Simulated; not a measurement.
Input file:

```yaml
crystal:
  periodic: [false, false, false]
  atoms:
    - {symbol: Hf, position_ang: [-0.118463, 0.030083, 0.000000]}
    - {symbol: O, position_ang: [0.440544, 1.692346, 0.000000]}
    - {symbol: F, position_ang: [0.370979, -0.853916, -1.642044]}
    - {symbol: F, position_ang: [0.370979, -0.853916, 1.642044]}
basis:
  gaussian: {orbitals: def2-SVP}
correlation: {method: fic_mrcisd_q, electrons: outside_noble_gas, active_space: {window: {electrons: 8, orbitals: 8}}}
```

```sh
$ dft run in.yaml --threads 2 --pin off --events-out ev --progress --plain --max-ram 15360MiB --backend cuda --devices 0, --max-vram 18GiB
```

Output:

```
702 factors; integrals over basis functions are off by at most 5.0e-4 eV
mean field evaluation 1: about -8729.3040 eV, gradient 6.9e1 eV
mean field evaluation 2: about -8729.3728 eV, gradient 6.9e1 eV
mean field evaluation 4: about -8738.6902 eV, gradient 1.0e1 eV
mean field evaluation 8: about -8738.9176 eV, gradient 6.8e-1 eV
mean field evaluation 16: about -8738.9206 eV, gradient 3.1e-6 eV
mean field -8738.92058260 eV, -321.1494079573 hartree, gradient 3.1e-6 eV, S^2 0.000000; 0 other end points of the search recorded, 0 dependent functions left out
reference -8738.92058260 eV, -321.1494079573 hartree; 19, 19 occupied and 55, 55 virtual orbitals, 702 factors
state -8743.19537222 eV, -321.3065035786 hartree
contracted CI cycle   1: correlation 0.00000000 eV, 0.0000000000 hartree, residual 4.45e1 eV
contracted CI cycle   2: correlation -12.40820831 eV, -0.4559932446 hartree, residual 6.22e0 eV
contracted CI cycle   3: correlation -12.74583589 eV, -0.4684008296 hartree, residual 1.64e0 eV
contracted CI cycle   4: correlation -12.77306926 eV, -0.4694016374 hartree, residual 4.36e-1 eV
contracted CI cycle   5: correlation -12.77520468 eV, -0.4694801127 hartree, residual 1.32e-1 eV
contracted CI cycle   6: correlation -12.77539547 eV, -0.4694871241 hartree, residual 4.65e-2 eV
contracted CI cycle   7: correlation -12.77542136 eV, -0.4694880755 hartree, residual 1.58e-2 eV
contracted CI cycle   8: correlation -12.77542385 eV, -0.4694881671 hartree, residual 4.89e-3 eV
contracted CI cycle   9: correlation -12.77542409 eV, -0.4694881759 hartree, residual 1.32e-3 eV
state -8743.19537222 eV, -321.3065035786 hartree; corrected -8757.23571126 eV, -321.8224765212 hartree
state -8742.65118597 eV, -321.2865051027 hartree
contracted CI cycle   1: correlation 0.00000000 eV, 0.0000000000 hartree, residual 4.50e1 eV
contracted CI cycle   2: correlation -12.79703936 eV, -0.4702825222 hartree, residual 6.91e0 eV
contracted CI cycle   3: correlation -13.19478763 eV, -0.4848995017 hartree, residual 1.72e0 eV
contracted CI cycle   4: correlation -13.22504997 eV, -0.4860116223 hartree, residual 5.08e-1 eV
contracted CI cycle   5: correlation -13.22787799 eV, -0.4861155500 hartree, residual 1.64e-1 eV
contracted CI cycle   6: correlation -13.22816484 eV, -0.4861260914 hartree, residual 5.60e-2 eV
contracted CI cycle   7: correlation -13.22819875 eV, -0.4861273375 hartree, residual 1.94e-2 eV
contracted CI cycle   8: correlation -13.22820244 eV, -0.4861274732 hartree, residual 6.56e-3 eV
contracted CI cycle   9: correlation -13.22820286 eV, -0.4861274888 hartree, residual 2.07e-3 eV
state -8742.65118597 eV, -321.2865051027 hartree; corrected -8757.25304171 eV, -321.8231134034 hartree
state -8742.65118597 eV, -321.2865051027 hartree; corrected -8757.25304171 eV, -321.8231134034 hartree
WARN: the results are in doubt because another end's mean lies 0.544 eV lower, and its corrected mean 0.017 eV higher
Total energy: -8757.25304171 eV, -321.8231134034 hartree
In doubt: another end's mean lies 0.544 eV lower, and its corrected mean 0.017 eV higher
```

Natural occupations: 1.9881 1.9658 1.9629 1.9555 0.0448 0.0369 0.0341 0.0118.

Ran on 2 threads of AMD EPYC 7R13 with a shared H100 80 GB, shared host: 12 s wall, 0.84 GiB peak host memory.
